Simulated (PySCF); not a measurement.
Ranking problems on computed properties.

All species are isolated and taken at one optimised geometry, non-relativistic unless stated; the electronic structure was computed with PySCF and density fitting.

The conformers computed, where there is a choice (atom-mapped SMILES and torsion angles):
- `[CH3:1][CH2:2][PH:3][CH2:4][CH3:5]`: C1–C2–P3–C4 169°, C2–P3–C4–C5 -168°
- `[CH3:1][C:2](=[S:3])[CH:4]1[CH2:5][NH:6][CH2:7]1`: C1–C2–C4–C5 -62°
- `[CH2:1]=[CH:2][CH2:3][CH3:4]`: C1–C2–C3–C4 118°
- `[CH3:1][CH2:2][S:3][CH2:4][CH2:5][C:6]#[N:7]`: C1–C2–S3–C4 68°, C2–S3–C4–C5 -102°, S3–C4–C5–C6 177°
- `[CH3:1][CH2:2][CH2:3][CH3:4]`: C1–C2–C3–C4 180°
- `[CH3:1][C:2]([CH3:3])([CH3:4])[PH2:5]`: H–P5–C2–C1 -46°, H–P5–C2–C1 46°

The conformers of `CP1(=S)CC=CC1` aren't listed.

(1) Rank by smallest rotational constant, highest first (GFN2-xTB).
A. `C(/C)=C\C`
B. `Cn1nncc1[SiH3]`
C. `CCPCC`
D. `C=P(C)(C)C`

(2) By how much do the two ends of that ranking differ?

(3) Rank by static isotropic polarisability, highest first (CAM-B3LYP/def2-SVPD at GFN2-xTB geometries).
A. `C=CCC`
B. `CP1(=S)CC=CC1`
C. `N1CC(C(C)=S)C1`
D. `Cc1cnn([SiH3])n1`
E. `CCPCC`
F. `C1CCC1`

(4) By how much do the two ends of that ranking differ?

(5) Rank by electronic spatial extent ⟨r²⟩ about the centre of nuclear charge, lowest first (CAM-B3LYP/def2-SVPD at GFN2-xTB geometries).
A. `C1CCC1` (C4H8)
B. `CC(=S)C1CNC1` (C5H9NS)
C. `CCSCCC#N` (C5H9NS)
D. `Cn1nncc1[SiH3]` (C3H7N3Si)
E. `C(CC)C` (C4H10)
F. `C/C=C/C` (C4H8)
G. `CC1=NN([SiH3])N=C1` (C3H7N3Si)

(6) Rank by lowest triplet excitation (Tamm–Dancoff), lowest first (TDA CAM-B3LYP/def2-SVPD at GFN2-xTB geometries).
A. `CC1CC1` (C4H8)
B. `CP1(=S)CC=CC1` (C5H9PS)
C. `C=CCC` (C4H8)
D. `CCPCC` (C4H11P)
E. `CC(=S)C1CNC1` (C5H9NS)
F. `CCCC` (C4H10)
G. `C1CCC1` (C4H8)
H. `Cc1cnn([SiH3])n1` (C3H7N3Si)

(7) By how much do the two ends of that ranking differ?

(8) Rank by lowest singlet excitation, lowest first (TDDFT CAM-B3LYP/def2-SVPD at GFN2-xTB geometries).
A. `Cn1nncc1[SiH3]`
B. `CC(C)(C)P`
C. `C1(CC1)C`
D. `C(PCC)C`
E. `CC(=S)C1CNC1`

(9) Rank by HOMO–LUMO gap, highest first (CAM-B3LYP/def2-SVPD at GFN2-xTB geometries).
A. `C/C=C/C`
B. `CCSCCC#N`
C. `C1(CC1)C`
D. `C1CCC1`

(10) By how much do the two ends of that ranking differ?

Results:

(1) A (3.563 GHz), D (3.179 GHz), C (1.566 GHz), B (1.310 GHz).

(2) By 2.253 GHz, between `C/C=C/C` and `Cn1nncc1[SiH3]`.

(3) B (101.0 au), C (87.3 au), D (79.9 au), E (77.1 au), A (50.8 au), F (46.0 au).

(4) By 55.0 au, between `CP1(=S)CC=CC1` and `C1CCC1`.

(5) A (268 bohr²), F (395 bohr²), E (421 bohr²), D (907 bohr²), B (990 bohr²), G (1006 bohr²), C (1275 bohr²).

(6) E (2.10 eV), B (4.37 eV), C (4.51 eV), H (4.76 eV), D (5.35 eV), A (7.70 eV), G (8.09 eV), F (8.64 eV).

(7) By 6.54 eV, between `CCCC` (butane) and `CC(=S)C1CNC1`.

(8) E (2.54 eV), A (5.68 eV), D (6.31 eV), B (6.49 eV), C (7.86 eV).

(9) D (11.48 eV), C (10.95 eV), A (9.92 eV), B (9.03 eV).

(10) By 2.45 eV, between `C1CCC1` and `CCSCCC#N`.

Run times: 13 timed runs behind this (TDDFT CAM-B3LYP/def2-SVPD; inputs of 12 to 16 atoms) took 10 s to 2 min of wall time each (median 30 s), on one thread of various Arm Neoverse and Intel Xeon processors (where recorded). Some hosts were shared with other jobs, which can slow a run.
